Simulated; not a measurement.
in.yaml

```yaml
crystal:
  periodic: [false, false, false]
  atoms:
    - {symbol: Al, position_ang: [0.000000, 0.000000, 0.000000]}
    - {symbol: O, position_ang: [0.000000, 0.000000, 1.656900]}
basis:
  gaussian: {orbitals: aug-cc-pVTZ}
magnetization: {spin_polarized: false, initial_magnetization: 1}
correlation: {method: ccsdt_q, electrons: outside_noble_gas}
```

```sh
$ dft run in.yaml --threads 2 --pin off --events-out ev --progress --plain --max-ram 24576MiB --backend cuda --devices 0, --max-vram 18GiB
```

(1) Roughly how long does this take on 2 threads of AMD EPYC 7R13 with a shared H100 80 GB, shared host, and how much host memory?

```
1078 factors; integrals over basis functions are off by at most 1.3e-7 eV
mean field evaluation 1: about -8612.7121 eV, gradient 5.3e1 eV
mean field evaluation 2: about -8612.7170 eV, gradient 5.3e1 eV
mean field evaluation 4: about -8619.1876 eV, gradient 9.0e0 eV
mean field evaluation 8: about -8619.4548 eV, gradient 3.5e-1 eV
mean field evaluation 16: about -8619.4674 eV, gradient 8.6e-7 eV
mean field evaluation 32: about -8620.2544 eV, gradient 2.7e-1 eV
mean field evaluation 64: about -8606.2850 eV, gradient 4.2e1 eV
mean field evaluation 96: about -8615.3347 eV, gradient 2.8e0 eV
mean field evaluation 128: about -8620.2479 eV, gradient 9.9e-1 eV
mean field evaluation 160: about -8612.2396 eV, gradient 3.4e0 eV
...
cycle  18  -9.11759109 eV  change    7.7e-5 eV  update   4.0e-5
cycle  19  -9.11756466 eV  change    2.6e-5 eV  update   2.7e-5
cycle  20  -9.11757026 eV  change   -5.6e-6 eV  update   1.9e-5
cycle  21  -9.11755848 eV  change    1.2e-5 eV  update   1.4e-5
cycle  22  -9.11754961 eV  change    8.9e-6 eV  update   8.9e-6
cycle  23  -9.11755490 eV  change   -5.3e-6 eV  update   4.4e-6
cycle  24  -9.11755955 eV  change   -4.7e-6 eV  update   2.8e-6
cycle  25  -9.11755636 eV  change    3.2e-6 eV  update   2.0e-6
cycle  26  -9.11755653 eV  change   -1.7e-7 eV  update   1.4e-6
cycle  27  -9.11755648 eV  change    5.3e-8 eV  update   6.3e-7
perturbative correction -0.02689545 eV, -0.0009883895 hartree
Total energy: -8628.61184625 eV, -317.0956366664 hartree
```

## Answers

(1) 37 s wall and 1 GiB.
